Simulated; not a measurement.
A nudged elastic band was laid between two geometries of BH4N + H (7 atoms, charge 0, multiplicity 2).

Method: UKS PBE-D4/def2-mTZVP.

```json
{"movable images": "7", "climbing image": "yes", "spring": "5.0 eV/Å²", "optimiser": "quadratic models (default)", "start path": "through a guess of the saddle point", "force threshold": "0.05 eV/Å", "iteration limit": "60", "end points": "relaxed"}
```

First end point:

```xyz
7
Properties=species:S:1:pos:R:3
B -0.050 0.118 -0.319
H -0.288 -0.309 0.779
N 1.251 0.016 -0.810
H 2.018 -0.399 -0.286
H 1.536 0.351 -1.728
H -0.892 0.627 -1.009
H 0.338 -0.404 3.763
```

Last end point:

```xyz
7
Properties=species:S:1:pos:R:3
B 0.045 -0.199 -0.561
H -0.169 -0.364 2.183
N 1.333 -0.015 -1.025
H 2.074 -0.705 -0.912
H 1.655 0.823 -1.517
H -0.851 0.591 -0.678
H -0.174 -0.131 2.900
```

(1) What changes between the two ends?

(2) What energy profile does the band end with?

(3) What is the geometry of the highest image?

(4) What are the harmonic wavenumbers there?

The band took 25 iterations and of the order of 3 core-minutes.

Results:

(1) Bonds broken: B1–H2. Bonds formed: H2–H7. BH4N + H becomes BH3N + H2.

(2) The run converged. The highest image is number 4 of 0 to 8, 27.1 kJ/mol above the first end and 14.5 kJ/mol above the last; the last end lies 12.5 kJ/mol above the first. A vibrational analysis at the climbing image gives one clearly imaginary mode, 489i cm⁻¹: a first-order saddle point.

```csv
image,path coordinate (Å),energy (kJ/mol),B1–H2 (Å),H2–H7 (Å)
0,0.00,0.0,1.20,3.05
1,0.47,0.5,1.20,2.53
2,0.93,2.8,1.20,2.04
3,1.40,9.6,1.23,1.53
4,1.87,27.1,1.63,0.89
5,2.42,17.7,2.16,0.77
6,2.98,13.1,2.59,0.76
7,3.54,12.6,2.82,0.75
8,4.10,12.5,2.76,0.75
```

(3) 
```xyz
7
Properties=species:S:1:pos:R:3
B -0.029 0.242 -0.112
H 0.032 -0.254 1.436
N 1.211 0.020 -0.680
H 1.988 -0.396 -0.165
H 1.458 0.245 -1.645
H -0.964 0.727 -0.685
H 0.217 -0.584 2.239
```

(4) 489i, 126, 169, 608, 737, 828, 1015, 1050, 1065, 1321, 1612, 2460, 2581, 3425, 3502 cm⁻¹.

The run took 3.4 min on 1 thread of Arm Neoverse V2, on a shared host, peak memory 0.11 GiB.
